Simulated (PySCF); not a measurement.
# [BH4]− (SMILES [H][B-]([H])([H])[H]): MP2/STO-6G

Aim: the vertical ionisation energy of [BH4]− at MP2/STO-6G, from 2 runs. The job is set up through a Python script.

Program for the calculation: PySCF 2.14.0.

10 further runs of the same task are left out: 1 that didn't finish, 9 set aside as unsound or not needed.

## 1. The molecule

[BH4]− has 5 atoms, charge -1, and is taken as a singlet. As SMILES, `[H][B-]([H])([H])[H]`. The shape is that of a GFN2-xTB optimisation.

Bond lengths: B1–H2 1.229 Å, B1–H3 1.229 Å, B1–H4 1.229 Å, B1–H5 1.229 Å. Angles: H2–B1–H3 109.5°, H2–B1–H4 109.5°, H2–B1–H5 109.5°, H3–B1–H4 109.5°, H3–B1–H5 109.5°, H4–B1–H5 109.5°.

## 2. A single-point energy at MP2/STO-6G

Contents of run.py:

```python
from pyscf import gto, scf, mp

mol = gto.Mole()
mol.atom = '''
B      0.000000    -0.000190    -0.000050
H      0.011880    -0.020580     1.229120
H      1.154650     0.011840    -0.420810
H     -0.587600     1.007810    -0.387560
H     -0.578930    -0.998880    -0.420690
'''
mol.verbose = 4
mol.basis = 'sto-6g'
mol.charge = -1
mol.max_memory = 1860
mol.build()

mf = scf.RHF(mol)
mf.conv_tol = 1e-10
mf.kernel()
if not mf.converged:
    mf = mf.newton().run(mf.mo_coeff, mf.mo_occ)

pt = mp.MP2(mf, frozen=1).run()
e_final = pt.e_tot
print('E(%s) = %.9f' % ('MP2', e_final))
```

Started as:

```sh
$ OMP_NUM_THREADS=1 python run.py
```

The program printed:

```text
PySCF version 2.14.0

[INPUT] num. atoms = 5
[INPUT] num. electrons = 10
[INPUT] charge = -1
[INPUT] spin (= nelec alpha-beta = 2S) = 0
[INPUT] symmetry False subgroup None
[INPUT] Mole.unit = angstrom
[INPUT] Symbol           X                Y                Z      unit          X                Y                Z       unit  Magmom
[INPUT]  1 B      0.000000000000  -0.000190000000  -0.000050000000 AA    0.000000000000  -0.000359047964  -0.000094486306 Bohr   0.0
[INPUT]  2 H      0.011880000000  -0.020580000000   1.229120000000 AA    0.022449946360  -0.038890563644   2.322700174225 Bohr   0.0
[INPUT]  3 H      1.154650000000   0.011840000000  -0.420810000000 AA    2.181972269729   0.022374357315  -0.795215650478 Bohr   0.0
[INPUT]  4 H     -0.587600000000   1.007810000000  -0.387560000000 AA   -1.110403070794   1.904484885598  -0.732382256836 Bohr   0.0
[INPUT]  5 H     -0.578930000000  -0.998880000000  -0.420690000000 AA   -1.094019145294  -1.887609631306  -0.794988883343 Bohr   0.0

nuclear repulsion = 10.192673180449
number of shells = 7
number of NR pGTOs = 54
number of NR cGTOs = 9
basis = sto-6g
ecp = {}

******** <class 'pyscf.scf.hf.RHF'> ********
method = RHF
initial guess = minao
damping factor = 0
level_shift factor = 0
DIIS = <class 'pyscf.scf.diis.CDIIS'>
diis_start_cycle = 1
diis_space = 8
diis_damp = 0
SCF conv_tol = 1e-10
SCF conv_tol_grad = None
SCF max_cycles = 50
direct_scf = True
direct_scf_tol = 1e-13
Set gradient conv threshold to 1e-05
Initial guess from minao.
init E= -26.5350955744784
  HOMO = -0.309109135447235  LUMO = 0.603181986497786  gap/eV = 24.82471
cycle= 1 E= -26.7968364212241  delta_E= -0.262  |g|= 0.205  |ddm|= 1.98
  HOMO = -0.0660794997134651  LUMO = 1.06739165242075  gap/eV = 30.84332
cycle= 2 E= -26.8121010489272  delta_E= -0.0153  |g|= 0.0349  |ddm|= 0.311
  HOMO = -0.0858436673908815  LUMO = 1.03920351812598  gap/eV = 30.61409
cycle= 3 E= -26.8126710239801  delta_E= -0.00057  |g|= 0.00752  |ddm|= 0.058
  HOMO = -0.0836842415082374  LUMO = 1.04280895115103  gap/eV = 30.65344
cycle= 4 E= -26.8126949225936  delta_E= -2.39e-05  |g|= 0.000162  |ddm|= 0.0139
  HOMO = -0.0836233035798228  LUMO = 1.04286852664695  gap/eV = 30.65340
cycle= 5 E= -26.8126949266332  delta_E= -4.04e-09  |g|= 1.37e-06  |ddm|= 0.000169
  HOMO = -0.0836243666432469  LUMO = 1.0428689099706  gap/eV = 30.65344
cycle= 6 E= -26.812694926634  delta_E= -7.6e-13  |g|= 8.54e-08  |ddm|= 2.43e-06
  HOMO = -0.0836242946734982  LUMO = 1.04286890436342  gap/eV = 30.65344
Extra cycle  E= -26.812694926634  delta_E= -2.13e-14  |g|= 1.4e-08  |ddm|= 1.42e-07
converged SCF energy = -26.812694926634

******** <class 'pyscf.mp.mp2.RMP2'> ********
nocc = 4, nmo = 8
frozen orbitals 1
E(RMP2) = -26.8601471853166  E_corr = -0.0474522586825651
E(SCS-RMP2) = -26.8685309033552  E_corr = -0.0558359767211539
E_corr(same-spin) = -0.0012770004206818
E_corr(oppo-spin) = -0.0461752582618833
E(MP2) = -26.860147185
```

It took 0.54 s on 1 thread of Arm Neoverse V2, shared host; peak memory 0.11 GiB.

## 3. Doublet neutral BH4, same level

Contents of mol.xyz:

```xyz
5
BH4
B      0.000000    -0.000190    -0.000050
H      0.011880    -0.020580     1.229120
H      1.154650     0.011840    -0.420810
H     -0.587600     1.007810    -0.387560
H     -0.578930    -0.998880    -0.420690
```

Contents of input.py:

```python
from pyscf import gto, scf, mp

mol = gto.M(
    atom='mol.xyz',
    max_memory=1860,
    verbose=3,
    basis='sto-6g',
    spin=1,
)

hf = scf.UHF(mol)
hf.conv_tol = 1e-10
hf.kernel()
if not hf.converged:
    hf = hf.newton().run(hf.mo_coeff, hf.mo_occ)

pt = mp.MP2(hf, frozen=1).run()
energy = pt.e_tot
print('E(%s) = %.9f' % ('MP2', energy))
```

Started as:

```sh
$ OMP_NUM_THREADS=1 python input.py
```

The program printed:

```text
converged SCF energy = -26.7555234703696  <S^2> = 0.75699976  2S+1 = 2.0069875
E(UMP2) = -26.7981620405743  E_corr = -0.042638570204702
E(SCS-UMP2) = -26.8054626153548  E_corr = -0.0499391449852252
E(MP2) = -26.798162041
```

Wall time 0.66 s (1 thread of Arm Neoverse V2, shared host); peak memory 0.12 GiB.

## 4. Summary of results

Level: MP2/STO-6G, 1 core orbital frozen.

| quantity | value |
| --- | --- |
| singlet [BH4]−: total energy | -26.86015 Eh |
| singlet [BH4]−: HOMO energy (Hartree–Fock orbitals) | -2.28 eV |
| singlet [BH4]−: LUMO energy (Hartree–Fock orbitals) | 28.38 eV |
| singlet [BH4]−: HOMO–LUMO gap (to an unbound level, set by the basis) | 30.65 eV |
| singlet [BH4]−: correlation energy (1 core orbital frozen) | -47.5 mEh |
| doublet neutral BH4: total energy | -26.79816 Eh |
| doublet neutral BH4: dipole moment (Hartree–Fock density) | 1.79 D |
| doublet neutral BH4: HOMO energy (Hartree–Fock orbitals) (highest over α and β) | -11.11 eV |
| doublet neutral BH4: LUMO energy (Hartree–Fock orbitals) (lowest over α and β) | -0.81 eV |
| doublet neutral BH4: correlation energy (1 core orbital frozen) | -42.6 mEh |
| doublet neutral BH4: ⟨S²⟩ of the reference determinant | 0.757 |
| vertical detachment energy (to the doublet neutral) | 1.687 eV |

Removing an electron at fixed nuclei costs 1.69 eV (163 kJ/mol). In a minimal basis such a difference can be off by several eV, whatever the method. Mulliken charges (singlet [BH4]−) of the mean-field density run from -0.23 on H2 to -0.08 on B1; they depend strongly on the basis.
